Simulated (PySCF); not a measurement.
Which basis set comes closest?

Molecule: `InChI=1S/C3H5F/c4-3-1-2-3/h3H,1-2H2`.

Bonds (- single, = double, # triple, : aromatic): F1-C2 1.358 Å, C2-C3 1.486 Å, C3-C4 1.512 Å, C4-C2 1.487 Å. C2 carries H5; C3 carries H6, H7; C4 carries H8, H9. H7, H8 are cis to F1 on the ring; H6, H9 are trans to F1 on the ring.

Geometry PBE0-D3(BJ)/def2-SVP throughout; GIAO in PySCF 2.14, gas phase, one conformer, non-relativistic; equivalent atoms averaged; functional PBE0.

Reference values (measured; solution, not stated per compound (mostly CDCl3 or CCl4); Pretsch, Buehlmann, Badertscher, Structure Determination of Organic Compounds, 4th ed. (2009)): δ(H5) = 4.32 ppm. Computed shifts are taken against TMS, calculated as an isolated molecule at each level.

Q: How do the basis sets STO-3G, 6-31G, pcSseg-0, 6-31G*, def2-SVP, cc-pVDZ, pcSseg-1, aug-cc-pVDZ, 6-311+G(2d,p), def2-TZVP, IGLO-III, cc-pVTZ, pcSseg-2 perform against the reference? Times are CPU seconds on shared hosts with different chips, so compare them loosely.

A: 
```
    basis set  functions    H5  abs. error H  core-s
       STO-3G         25  2.03          2.29       1
        6-31G         46  4.22          0.10     1.9
     pcSseg-0         46  4.10          0.22     2.5
       6-31G*         66  4.39          0.07     2.5
     def2-SVP         81  4.00          0.32     2.9
      cc-pVDZ         81  4.09          0.23     4.4
     pcSseg-1         93  4.25          0.07     4.3
  aug-cc-pVDZ        137  4.40          0.08     8.2
6-311+G(2d,p)        138  4.31          0.01     5.6
    def2-TZVP        154  4.33          0.01     6.6
     IGLO-III        190  4.34          0.02      12
      cc-pVTZ        190  4.30          0.02      13
     pcSseg-2        214  4.34          0.02      11
```

For 1H the closest is def2-TZVP (0.01 ppm, with 6-311+G(2d,p), IGLO-III, pcSseg-2, cc-pVTZ practically level) and the furthest STO-3G (2.29 ppm). Where a smaller basis beats a larger one, errors probably cancel; the largest sets show where the functional converges. One molecule is a small sample, and vibrational and solvent effects are absent from the calculation.

A small basis that lands close on one nucleus may do so by chance; judge by the trend and by all nuclei.

Hardware for the timed runs behind this: one thread of Arm Neoverse V2 (where recorded). Some machines were shared with other jobs.
